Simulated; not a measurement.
Reaction: Cl2 (molecular chlorine, SMILES ClCl) → 2 Cl (doublet) (the Cl-Cl bond breaks)
Each species at its own B3LYP-D3(BJ)/def2-TZVP minimum.

Total energies in hartree. UHF or UKS for unpaired electrons; spin-orbit terms are left out. Cores are frozen in correlated methods. No relativity.

```csv
species,HF/cc-pV(T+d)Z,CCSD(T)/cc-pV(T+d)Z,HF/cc-pV(Q+d)Z,CCSD(T)/cc-pV(Q+d)Z,CCSDT(Q)/cc-pV(Q+d)Z
1: Cl2 (SMILES ClCl),-919.00055,-919.43198,-919.00825,-919.47931,-919.48148
2: Cl (doublet),-459.48556,-459.67356,-459.48916,-459.69449,-459.69547
```

Task: Work out the bond dissociation energy (enthalpy at 298 K, B3LYP-D3(BJ) rigid-rotor harmonic-oscillator terms) in kcal/mol: take Hartree-Fock from cc-pV(Q+d)Z, extrapolate the CCSD(T) correlation energy as X^-3 (X = 3, 4), and add CCSDT(Q) - CCSD(T) in cc-pV(Q+d)Z. The further terms named in the bracket sum to -0.00001 hartree. 1 hartree = 627.51 kcal/mol.

Result: 
Species 1: correlation (64·(-0.47106) - 27·(-0.43143))/37 = -0.49998; step -0.00217; E1 = -919.00825 + (-0.49998) + (-0.00217) = -919.51040
Species 2: correlation (64·(-0.20533) - 27·(-0.18800))/37 = -0.21798; step -0.00098; E2 = -459.48916 + (-0.21798) + (-0.00098) = -459.70812
-1·E1 +2·E2 -0.00001 = 0.09415 hartree = 59.1 kcal/mol. From measured enthalpies of formation at 298 K: 58.0 kcal/mol (Active Thermochemical Tables 1.112 (ions: stationary electron), as tabulated in the package chemicals). The calculations leave out spin-orbit terms. The composite differs from it by +1.1 kcal/mol; core, relativistic and spin-orbit terms are not in it.
